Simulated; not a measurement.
The cluster C₅H₅⁻, relaxed as a singlet with RKS PBE-D4/def2-SVPD, starting from the GFN2-xTB geometry. Force threshold 0.02 eV/Å.

The highest occupied level of the charge -1 singlet lies above zero (up to 0.99 eV). By energy differences its removal costs 1.92 eV (vertical, to the charge 0 doublet, at PBE0-D4/def2-TZVPD). The structure comes from a short search, and lower isomers may exist.

Start:

```xyz
10

C    -0.176   -1.172    0.041
C     0.781    0.843   -0.291
C    -1.088   -0.192    0.431
C    -0.496    1.052    0.226
C     0.979   -0.532   -0.405
H    -0.337   -2.246    0.077
H    -0.951    2.018    0.431
H     1.877   -1.020   -0.775
H     1.496    1.616   -0.561
H    -2.086   -0.367    0.826
```

Estimate the energy that the relaxation releases and the steps that it takes.

0.13 eV, in 3 steps; 12 s on 4 threads of Intel Xeon on a shared host. No frequencies were taken in this run, so the end may be a saddle point.

Does the start keep its bonding and symmetry?

By distances, no bond broke or formed. The bond that changes most is C3–C4, from 1.39 to 1.42 Å (atoms count from 1). Point group D5h at the start, D5h at the end, both within 0.05 Å.

Predict the relaxed structure.


```tsv
atom	x (Å)	y (Å)	z (Å)
C1	-0.180	-1.197	0.042
C2	0.798	0.861	-0.298
C3	-1.111	-0.196	0.440
C4	-0.507	1.076	0.230
C5	1.000	-0.543	-0.414
H6	-0.343	-2.286	0.080
H7	-0.968	2.054	0.439
H8	1.910	-1.038	-0.790
H9	1.524	1.644	-0.569
H10	-2.122	-0.375	0.840
```
Bond lengths: 5 × C–C 1.42 Å; 5 × C–H 1.10 Å.
